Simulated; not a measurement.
Born–Oppenheimer molecular dynamics of BH₇NP (10 atoms, charge 0, multiplicity 1). It starts at the highest image of a converged band. Of that band: Neighbouring images differ by up to 1.5 eV, so the band resolves the path poorly. A vibrational analysis at the climbing image gives one clearly imaginary mode, 1153i cm⁻¹: a first-order saddle point.

The calculation used an electronic-structure code, RKS revPBE-D4/6-31G*.

```yaml
ensemble: NVE (velocity Verlet)
time_step: 0.5 fs
steps_asked: 200
starting_velocities_drawn_for: 300 K
seed: 6457
```

First frame:

```xyz
10
Properties=species:S:1:pos:R:3
B 0.034 0.199 0.364
N -0.029 -0.250 1.849
H -0.797 -0.841 2.163
H 0.837 -0.406 2.363
H 1.148 0.312 -0.089
H -0.856 -0.223 -0.335
P -0.544 2.352 0.344
H -1.781 2.523 1.053
H 0.250 3.075 1.299
H -0.352 1.117 1.515
```

Question: What does the run give?

Answer: The run went to its last step.

- steps done: 200
- time covered: 100 fs
- mean temperature over the second half: 903 K
- spread of the potential energy over the second half: 17.4 meV per atom
- mean potential energy of the second half above the start: -62.3 meV per atom

The conserved energy stayed within 0.37 meV per atom of its start (net change 0.13 meV per atom), so the integration is sound. The kinetic energy rose, since the run started high on the potential surface and went downhill. A run of 0.1 ps of so small a system gives no equilibrium averages. The orbitals stay closed-shell, which can raise the energy where a bond breaks towards radicals; this wasn't checked here.

Question: What happens to the structure?

Answer: Between its relaxed ends the band would form B1–P7, N2–H10 and break P7–H10. These pairs go: B1–P7 2.23 → 1.81 Å, N2–H10 1.44 → 1.08 Å, P7–H10 1.71 → 3.50 Å. In the last frame they stand as after the step (other bonds may differ from the relaxed reactants and products). It ends as one piece, BH7NP. Pairs count as bonded within 1.25 times the sum of covalent radii (0.12 Å more for H–H). Another seed would give other details.

Question: How do temperature and energy run in time?

Answer: 
```
time (fs)  T (K)  potential energy less start (eV)  conserved less start (meV/atom)
        0    300                             0.000                             0.00
        5    200                             0.104                             0.09
       10    533                            -0.240                             0.05
       15   1266                            -1.002                            -0.33
       20   1292                            -1.026                            -0.05
       25   1095                            -0.825                            -0.27
       30    808                            -0.525                             0.02
       35    614                            -0.328                            -0.33
       40    407                            -0.111                             0.01
       45    804                            -0.523                            -0.21
       50    978                            -0.702                            -0.05
       55   1085                            -0.813                            -0.15
       60    832                            -0.550                             0.03
       65    785                            -0.502                            -0.05
       70    528                            -0.235                             0.12
       75    822                            -0.540                            -0.02
       80    914                            -0.633                             0.11
       85   1084                            -0.810                             0.00
       90    814                            -0.530                             0.17
       95   1097                            -0.824                            -0.01
      100    854                            -0.571                             0.13
```

Run time: 6.3 min on 1 thread of Arm Neoverse V1, with other jobs on the host, peak memory 0.12 GiB.
